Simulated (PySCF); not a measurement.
PySCF input:

```python
from pyscf import gto, scf, dft

mol = gto.M(
    atom='''
    H     0.02052304    0.05589807    2.11750821
    N     0.01077974    0.06690251    1.11378704
    C     0.00317751    1.25279840    0.37969427
    C     0.00382693   -1.08826299    0.34906554
    C    -0.00941279    0.75716324   -0.93856272
    C    -0.00908496   -0.67184965   -0.96432736
    H     0.00842667   -2.07957621    0.78181971
    H    -0.01825489    1.38383848   -1.82374512
    H    -0.01719313   -1.32757185   -1.82731044
    ''',
    basis='def2-tzvpd',
    charge=-1,
    spin=0,
    verbose=4,
)

mf = dft.RKS(mol, xc='m062x').density_fit(auxbasis='def2-universal-jkfit')
mf.grids.level = 4
mf.conv_tol = 1e-9
mf.max_cycle = 100
mf.max_memory = 1500
mf.kernel()
if not mf.converged:
    mf = mf.newton()
    mf.kernel(mf.make_rdm1())
mf.analyze()
```

Q: Predict the final energy.

A: -209.51648 Eh (M06-2X/def2-TZVPD).
